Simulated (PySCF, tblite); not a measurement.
Isomers of C4H11P. Computed values, GFN2-xTB/tblite, gas phase, harmonic and unscaled. Against measured fundamentals such values can be off by several per cent, at times by over 20. Modes of hydrogen on phosphorus can be 10 to 20 % off. One conformer each.

Electronic energies: PBE0/pcSseg-1 single points on the GFN2-xTB geometries (PySCF, gas phase).

| SMILES | electronic energy, lowest = 0 (kJ/mol) |
| --- | --- |
| CCP(C)C | 0.0 |
| CC(C)(C)P | 28.6 |
| CCCCP | 30.9 |
| CPC(C)C | 18.7 |

Task: How do GFN2-xTB zero-point energies change the relative energies?

Result: 
```tsv
SMILES	ZPE (kJ/mol)	of it from modes above 1550 cm⁻¹	electronic (kJ/mol)	with ZPE, lowest = 0 (kJ/mol)	lowest mode (cm⁻¹)	rings
CCP(C)C	364.7	197.3	0.0	0.0	73	0
CPC(C)C	363.4	192.8	18.7	17.4	69	0
CC(C)(C)P	360.6	189.6	28.6	24.4	148	0
CCCCP	363.4	188.1	30.9	29.6	85	0
```

The zero-point energies span 4.1 kJ/mol, from `CC(C)(C)P` to `CCP(C)C`. The order is unchanged.

Task: And how do the electronic energies of GFN2-xTB itself compare?

Result: `CCP(C)C` 9.2; `CPC(C)C` 10.7; `CC(C)(C)P` 0.0; `CCCCP` 5.3 kJ/mol, lowest = 0. Against the energies above, taken from the same isomer `CCP(C)C`, the largest difference is 37.8 kJ/mol.

Task: What do entropy and thermal enthalpy add at 298.15 K and 1 bar (rigid rotor, harmonic oscillator, one conformer each)?

Result: 
```json
{"SMILES": "CCP(C)C", "point group": "C1", "symmetry number": "1", "S (J/(mol K))": "359.5", "H − H(0) (kJ/mol)": "23.72", "ZPE + H − H(0) − TS (kJ/mol)": "281.2"}
{"SMILES": "CPC(C)C", "point group": "C1", "symmetry number": "1", "S (J/(mol K))": "354.3", "H − H(0) (kJ/mol)": "22.94", "ZPE + H − H(0) − TS (kJ/mol)": "280.7"}
{"SMILES": "CC(C)(C)P", "point group": "Cs", "symmetry number": "1", "S (J/(mol K))": "345.3", "H − H(0) (kJ/mol)": "22.51", "ZPE + H − H(0) − TS (kJ/mol)": "280.1"}
{"SMILES": "CCCCP", "point group": "Cs", "symmetry number": "1", "S (J/(mol K))": "353.6", "H − H(0) (kJ/mol)": "22.19", "ZPE + H − H(0) − TS (kJ/mol)": "280.2"}
```

Wall-clock times with 16 atoms in the input, where recorded: PBE0/pcSseg-1 NMR shielding in PySCF (4 runs), 11 to 28 s each. They ran on one thread of Arm Neoverse N1 or Intel Xeon 6975P-C (where recorded). Each time covers all that its run computed. Some hosts were shared with other jobs, which can slow a run.
